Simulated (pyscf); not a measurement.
Structures and frequencies: ωB97X-D3(BJ)/def2-SVP in PySCF.

Question: `[OH][Hf]([OH])([OH])[Cl]` + `[H][H]` → `[OH2]` + `[OH][HfH]([OH])[Cl]`
Surface: singlet. Broken: Hf–O, H–H. Formed: H–O, H–Hf. Give ΔE‡ and ΔE from ωB97M-D3(BJ)/def2-TZVP, relative to the separated reactants.

Answer: ΔE‡ = 132.2 kJ/mol, ΔE = +146.7 kJ/mol. Zero-point energy shifts the barrier by +11.7 kJ/mol. It is a four-centre exchange, with an imaginary mode of 1090i cm⁻¹. On the product side the descent ends in an adduct with a Hf–O contact, 70.5 kJ/mol under the separated species and 45.7 kJ/mol under the saddle at ωB97X-D3(BJ)/def2-TZVP. At ωB97M-D3(BJ) the saddle lies under the separated products, which points to a path from their complex (located at ωB97X-D3(BJ) alone), and parting the products costs more than the saddle. What is counted as broken (Hf–O) persists as a longer contact in the product adduct; parting that adduct is a step of its own. At the saddle there is also a short H–Hf contact that neither side keeps. This is the saddle that the search found; another between the same sides may lie lower. Elements past Kr carry the def2 core potentials, without spin-orbit coupling.
